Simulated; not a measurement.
## C₂H₄ ··· CH₃F

The pair of C₂H₄ (SMILES C=C, atoms 1–6) and CH₃F (SMILES CF, atoms 7–11), both closed shells, in one local arrangement (a lower one may exist), relaxed at PBE0-D4/def2-TZVP:

C1  (0.645, 0.291, -1.656)
C2  (-0.584, -0.200, -1.690)
H3  (1.373, -0.067, -0.936)
H4  (0.970, 1.063, -2.346)
H5  (-1.318, 0.147, -2.409)
H6  (-0.898, -0.975, -0.998)
C7  (-0.060, 0.002, 2.034)
F8  (0.420, -1.147, 1.440)
H9  (0.715, 0.412, 2.686)
H10  (-0.946, -0.248, 2.622)
H11  (-0.316, 0.721, 1.254)
(Å)

Basis: def2-TZVPPD, with def2-QZVPPD for the basis limit; cores frozen in the correlated methods. B3LYP uses VWN-RPA correlation. Extrapolation: Hartree–Fock as exp(−7.88 √X), correlation as X^−2.97. Interaction energies count from these two fragments, frozen as in the pair, with the counterpoise correction; negative means bound.

Problem. What is the interaction energy by CCSD(T) at an estimated basis limit (MP2 extrapolated from triple and quadruple zeta, plus CCSD(T) − MP2 in triple zeta)? (An estimate is asked for; the value comes from the calculation.)

Solution. By the calculation: -1.61 kcal/mol. Hartree–Fock alone gives 0.11 kcal/mol at the basis limit, so without correlation the pair would not bind at this distance. It counts from the two fragments frozen as in the pair.

The same quantity by other methods in triple zeta, and each one's difference from that estimate:
```
   method  E_int (kcal/mol)  difference
   PBE-D4             -1.72       -0.11
revPBE-D4             -1.41        0.20
  BLYP-D4             -1.33        0.28
r2SCAN-D4             -1.64       -0.03
   B97M-V             -1.58        0.03
  PBE0-D4             -1.64       -0.03
 B3LYP-D4             -1.51        0.10
 HSE06-D4             -1.62       -0.01
  wB97X-V             -1.68       -0.07
  wB97M-V             -1.61        0.00
   B2PLYP             -0.74        0.87
       HF              0.11        1.72
      MP2             -1.45        0.16
     CCSD             -1.21        0.40
  CCSD(T)             -1.44        0.17
```
Differences are method less estimate.

Basis-set superposition shift (counterpoise-corrected less uncorrected): CCSD(T) 0.41; MP2 0.41; HF 0.05; PBE0-D4 0.06; wB97M-V 0.07 kcal/mol.

The T1 diagnostic stays at or below 0.011.

For scale, one of the runs: CCSD(T)/def2-TZVPPD, 270 basis functions, launched by `dft run in.yaml --threads 4 --pin off --events-out ev --progress --plain --max-ram 9574MiB`. The run took 2.8 min on 4 CPU threads of an Arm Neoverse V2 (shared host), with 7.3 GiB of host memory at its peak.
